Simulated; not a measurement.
The input, for the program:

```yaml
crystal:
  periodic: [false, false, false]
  atoms:
    - {symbol: F, position_ang: [0.000000, 0.084867, 1.398020]}
    - {symbol: Ga, position_ang: [0.000000, -0.042993, -0.364625]}
    - {symbol: H, position_ang: [0.000000, 1.374322, -1.128426]}
basis:
  gaussian: {orbitals: cc-pVDZ}
magnetization: {spin_polarized: true, initial_magnetization: 3}
hamiltonian: {xc: {name: r2SCAN0}}
```

```sh
$ dft run in.yaml --threads 1 --pin off --events-out ev --progress --plain --max-ram 2393MiB
```

The program prints:

```
500 factors; integrals over basis functions are off by at most 8.6e-4 eV
mean field evaluation 1: about -55101.0428 eV, gradient 1.2e1 eV
mean field evaluation 2: about -55099.7927 eV, gradient 2.2e1 eV
mean field evaluation 4: about -55101.7953 eV, gradient 1.4e0 eV
mean field evaluation 8: about -55101.8430 eV, gradient 1.8e-1 eV
mean field evaluation 16: about -55101.8438 eV, gradient 6.3e-4 eV
mean field -55101.84379873 eV, -2024.9554102322 hartree, gradient 2.9e-5 eV, S^2 3.761413; 3 other end points of the search recorded, 0 dependent functions left out
reference -55101.84381029 eV, -2024.9554106568 hartree; 22, 19 occupied and 24, 27 virtual orbitals, 500 factors
Total energy: -55101.84381029 eV, -2024.9554106568 hartree
```

Ran on 1 thread of Arm Neoverse V1, shared host: 4.7 s wall, 0.19 GiB peak host memory.
